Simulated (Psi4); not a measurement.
# AlH3 (SMILES [AlH3]) at HF/3-21G

What is the vertical electron affinity of AlH3 at HF/3-21G? 

The results are computed with Psi4 1.11.

**1. The structure to begin with**

AlH3: 4 atoms, total charge 0, spin state singlet. As SMILES, `[AlH3]`. The shape is that of a PBE0-D4/def2-TZVP optimisation.

Bond lengths: Al1–H2 1.586 Å, Al1–H3 1.586 Å, Al1–H4 1.586 Å. Angles: H2–Al1–H3 120.0°, H2–Al1–H4 120.0°, H3–Al1–H4 120.0°.

**2. The energy at HF/3-21G**

job.dat reads:

```
memory 2200 mb

molecule {
  0 1
  Al     0.013700    -0.014800    -0.005100
  H      0.633200     0.670900     1.283600
  H     -1.340800    -0.832000     0.105100
  H      0.749400     0.115700    -1.403900
  symmetry c1
}

set {
  basis 3-21G
  reference rhf
  puream true
  e_convergence 1e-09
  d_convergence 1e-08
  scf_type pk
}

E, wfn = energy("hf", return_wfn=True)
oeprop(wfn, "QUADRUPOLE", "WIBERG_LOWDIN_INDICES", "LOWDIN_CHARGES")
print_variables()
```

The run is started by

```sh
$ psi4 -n 1 job.dat job.out
```

job.out:

```text
[...]
  Running in c1 symmetry.
[...]
  Nuclear repulsion =   13.592190814956911
[...]
  Multiplicity = 1
[...]
  Nalpha       = 8
  Nbeta        = 8
[...]
    Number of basis functions: 19
[...]
   @RHF iter   1:  -242.28264781718585   -6.63903e-01   1.90132e-03 DIIS/ADIIS
[...]
   @RHF iter   7:  -242.28395830702630   -1.87583e-12   4.99691e-09 DIIS
[...]
    Orbital Energies [Eh]
    ---------------------
    Doubly Occupied:
       1A    -58.057019     2A     -4.869892     3A     -3.173364
       4A     -3.172142     5A     -3.172142     6A     -0.574270
       7A     -0.427337     8A     -0.427323
[...]
  @RHF Final Energy:  -242.28395830702630
   => Energetics <=
    Nuclear Repulsion Energy =             13.5921908149569113
    One-Electron Energy =                -364.0053197425878579
    Two-Electron Energy =                 108.1291706206046683
    Total Energy =                       -242.2839583070262961
[...]
 Multipole Moments:
 ------------------------------------------------------------------------------------
     Multipole            Electronic (a.u.)      Nuclear  (a.u.)        Total (a.u.)
 ------------------------------------------------------------------------------------
 L = 1.  Multiply by 2.5417464519 to convert [e a0] to [Debye]
 Dipole X            :         -0.0011470            0.0006119           -0.0005351
 Dipole Y            :          0.0016324           -0.0008742            0.0007583
 Dipole Z            :         -0.0001522            0.0000874           -0.0000648
 Magnitude           :                                                    0.0009303
 L = 2.  Multiply by 1.3450342976 to convert [e a0^2] to [Debye ang]
 Quadrupole XX       :        -22.6565390            9.8550853          -12.8014536
 Quadrupole XY       :         -8.3079395            5.8126131           -2.4953264
[...]
```

It took 2.6 s on 1 thread of Intel Xeon Platinum 8259CL at 2.50GHz (Skylake/Cascade Lake), shared host; peak memory 0.18 GiB.

**3. The doublet anion: energy and forces at UHF/3-21G**

calc.inp reads:

```
memory 2.2 GB

molecule molecule1 {
  -1 2
  Al     0.02588925    -0.02796795    -0.00963760
  H      1.19657458     1.26781726     2.42565245
  H     -2.53374479    -1.57225214     0.19861022
  H      1.41616076     0.21864131    -2.65298651
  units bohr
  symmetry c1
}

set {
  reference uhf
  puream true
  e_convergence 1e-09
  d_convergence 1e-08
  scf_type pk
  maxiter 100
}

result, w = gradient("scf/3-21G", return_wfn=True)
```

The run is started by

```sh
$ psi4 calc.inp calc.out -n 1
```

calc.out:

```text
[...]
  Running in c1 symmetry.
[...]
  Nuclear repulsion =   13.592190812029287
[...]
  Multiplicity = 2
[...]
  Nalpha       = 9
  Nbeta        = 8
[...]
    Number of basis functions: 19
[...]
   @UHF iter   1:  -242.24998093726356   -6.31236e-01   5.12930e-03 DIIS/ADIIS
[...]
   @UHF iter  11:  -242.26326539280694    0.00000e+00   7.45169e-10 DIIS
[...]
   @S^2 Observed:                7.659877510E-01
[...]
    Orbital Energies [Eh]
    ---------------------
    Alpha Occupied:
       1A    -57.796175     2A     -4.610408     3A     -2.917906
       4A     -2.913352     5A     -2.913351     6A     -0.359636
       7A     -0.198437     8A     -0.198424     9A      0.009192
    Alpha Virtual:
      10A      0.364685    11A      0.364692    12A      0.369738
      13A      0.511371    14A      0.566351    15A      0.612495
      16A      0.612507    17A      1.556182    18A      1.601380
      19A      1.601389
    Beta Occupied:
[...]
  @UHF Final Energy:  -242.26326539280694
   => Energetics <=
    Nuclear Repulsion Energy =             13.5921908120292869
    One-Electron Energy =                -367.9350519434101443
    Two-Electron Energy =                 112.0795957385739143
    Total Energy =                       -242.2632653928069431
  UHF NO Occupations:
  HONO-2 :    7  A 1.9986423
  HONO-1 :    8  A 1.9947056
[...]
 Multipole Moments:
 ------------------------------------------------------------------------------------
     Multipole            Electronic (a.u.)      Nuclear  (a.u.)        Total (a.u.)
 ------------------------------------------------------------------------------------
 L = 1.  Multiply by 2.5417464519 to convert [e a0] to [Debye]
 Dipole X            :         -0.0004033            0.0006119            0.0002086
 Dipole Y            :          0.0004216           -0.0008742           -0.0004525
 Dipole Z            :          0.0001398            0.0000874            0.0002272
 Magnitude           :                                                    0.0005477
[...]
  -Total Gradient:
     Atom            X                  Y                   Z
    ------   -----------------  -----------------  -----------------
       1        0.000009600400    -0.000043453861     0.000027009519
       2       -0.005074075702    -0.005599673637    -0.010546558370
       3        0.011082237155     0.006699677992    -0.000906280402
       4       -0.006017761852    -0.001056550494     0.011425829254
[...]
```

Wall time 2.8 s (1 thread of Intel Xeon Platinum 8259CL at 2.50GHz (Skylake/Cascade Lake), shared host); peak memory 0.18 GiB.

**4. Outcome**

At HF/3-21G:

| quantity | value |
| --- | --- |
| singlet AlH3: total energy | -242.28396 Eh |
| singlet AlH3: dipole moment | 0.00 D |
| singlet AlH3: HOMO energy | -11.63 eV |
| singlet AlH3: LUMO energy | 0.85 eV |
| singlet AlH3: HOMO–LUMO gap | 12.48 eV |
| doublet anion: total energy | -242.26327 Eh |
| doublet anion: HOMO energy (highest over α and β) | 0.25 eV |
| doublet anion: LUMO energy (lowest over α and β) | 7.54 eV |
| doublet anion: ⟨S²⟩ | 0.766 |
| doublet anion: largest force on an atom | 0.668 eV/Å |
| vertical electron affinity (to the doublet anion) | -0.563 eV |

**Reading.** The anion lies 0.56 eV (54.3 kJ/mol) above the neutral: the electron isn't bound at this level, and such a value depends on the basis. Without diffuse functions anions come out too high. Hartree–Fock misses the correlation that binds many anions. The HOMO (doublet anion) lies at positive energy, 0.25 eV: the electron is unbound at this level or held by a compact basis; values depend on the basis.
